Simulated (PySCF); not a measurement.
Screening by computed properties: pick the candidate that meets the target.

Species are written as SMILES; each is one conformer at its optimised geometry, gas phase, non-relativistic unless stated; the electronic structure was computed with PySCF and density fitting.

Dipoles, sizes and rotational constants follow the conformer. The torsions of the flexible species, by atom-mapped SMILES:
- `[SiH3:1][NH:2][c:3]1[cH:4][cH:5][cH:6][cH:7][cH:8]1`: Si1–N2–C3–C4 180°
- `[CH3:1][O:2]/[C:3]([Cl:4])=[CH:5]\[C:6]#[N:7]`: C1–O2–C3–Cl4 179°
- `[CH2:1]=[CH:2][SiH2:3][Si@@H:4]([SiH3:5])[Cl:6]`: C1–C2–Si3–Si4 9°, C2–Si3–Si4–Si5 58°
- `[CH2:1]=[CH:2][Si@H:3]1[CH2:4][C@@H:5]([C:6]#[N:7])[CH2:8]1`: C1–C2–Si3–C4 -43°
- `[CH3:1][CH2:2][p:3]1[cH:4][cH:5][cH:6][c:7]1[F:8]`: C1–C2–P3–C4 -45°

The conformers of `C=CC1=C(F)CCP1` aren't listed.

Task: Wanted: dipole moment between 1.6 D and 3 D (CAM-B3LYP/def2-SVPD) and static isotropic polarisability above 80 au (CAM-B3LYP/def2-SVPD), at GFN2-xTB geometries. Which candidate meets both?
A. `[SiH3]Nc1ccccc1`
B. `O=C1OCCOC1=O`
C. `C(/C=C(\OC)Cl)#N`
D. `N#CCC#N`
E. `C=C[SiH2][Si@@H]([SiH3])Cl`
F. `C1[C@H](C#N)C[Si@@H]1C=C`

Result: E. Computed values:
```csv
species,dipole moment,static isotropic polarisability
[SiH3]Nc1ccccc1,1.05 D,103.5 au
C=C[SiH2][Si@@H]([SiH3])Cl,2.10 D,122.2 au
C(/C=C(\OC)Cl)#N,2.29 D,72.2 au
C1[C@H](C#N)C[Si@@H]1C=C,3.88 D,94.0 au
N#CCC#N,4.08 D,40.7 au
O=C1OCCOC1=O,6.39 D,57.8 au
```

Task: Wanted: lowest singlet excitation below 5.4 eV (TDDFT CAM-B3LYP/def2-SVPD) and electronic spatial extent ⟨r²⟩ about the centre of nuclear charge below 1100 bohr² (CAM-B3LYP/def2-SVPD), at GFN2-xTB geometries. Which candidate meets both?
A. `[SiH3]Nc1ccccc1`
B. `O=C1OCCOC1=O`
C. `C=C[SiH2][Si@@H]([SiH3])Cl`
D. `C(/C=C(\OC)Cl)#N`
E. `C1[C@H](C#N)C[Si@@H]1C=C`
F. `N#CCC#N`

Result: B. Computed values:
| species | lowest singlet excitation | electronic spatial extent ⟨r²⟩ about the centre of nuclear charge |
| --- | --- | --- |
| O=C1OCCOC1=O | 4.44 eV | 780 bohr² |
| [SiH3]Nc1ccccc1 | 4.94 eV | 1352 bohr² |
| C(/C=C(\OC)Cl)#N | 5.80 eV | 996 bohr² |
| C=C[SiH2][Si@@H]([SiH3])Cl | 5.91 eV | 1715 bohr² |
| C1[C@H](C#N)C[Si@@H]1C=C | 6.20 eV | 1161 bohr² |
| N#CCC#N | 7.73 eV | 414 bohr² |

Task: Wanted: lowest triplet excitation (Tamm–Dancoff) between 3 eV and 3.8 eV (TDA CAM-B3LYP/def2-SVPD) and smallest rotational constant below 2 GHz (GFN2-xTB), at GFN2-xTB geometries. Which candidate meets both?
A. `C(C#N)C#N`
B. `C=C[SiH2][Si@@H]([SiH3])Cl`
C. `[SiH3]NC1=CC=CC=C1`
D. `CO/C(Cl)=C\C#N`
E. `p1(CC)c(F)ccc1`

Result: D. Computed values:
```csv
species,lowest triplet excitation (Tamm–Dancoff),smallest rotational constant
p1(CC)c(F)ccc1,2.83 eV,1.349 GHz
CO/C(Cl)=C\C#N,3.63 eV,1.068 GHz
[SiH3]NC1=CC=CC=C1,3.96 eV,0.844 GHz
C=C[SiH2][Si@@H]([SiH3])Cl,4.37 eV,0.667 GHz
C(C#N)C#N,6.48 eV,2.748 GHz
```

Task: Wanted: HOMO–LUMO gap above 9 eV (CAM-B3LYP/def2-SVPD) and HOMO energy below -9.6 eV (CAM-B3LYP/def2-SVPD), at GFN2-xTB geometries. Which candidate meets both?
A. `C=C[SiH2][Si@@H]([SiH3])Cl`
B. `CCp1cccc1F`
C. `N#CCC#N`
D. `CO/C(Cl)=C\C#N`
E. `C=CC1=C(F)CCP1`
F. `[SiH3]NC1=CC=CC=C1`
G. `O=C1OCCOC1=O`

Result: C. Computed values:
| species | HOMO–LUMO gap | HOMO energy |
| --- | --- | --- |
| CCp1cccc1F | 7.59 eV | -7.86 eV |
| C=CC1=C(F)CCP1 | 7.93 eV | -7.70 eV |
| [SiH3]NC1=CC=CC=C1 | 8.09 eV | -7.19 eV |
| CO/C(Cl)=C\C#N | 8.57 eV | -8.85 eV |
| O=C1OCCOC1=O | 8.91 eV | -9.91 eV |
| C=C[SiH2][Si@@H]([SiH3])Cl | 9.25 eV | -9.21 eV |
| N#CCC#N | 12.03 eV | -11.62 eV |

Run times: 8 timed runs behind this (TDDFT CAM-B3LYP/def2-SVPD; inputs of 7 to 17 atoms) took 5.3 s to 2.2 min of wall time each (median 69 s), on one thread of various Arm Neoverse processors (where recorded). Some hosts were shared, so the times are rough.
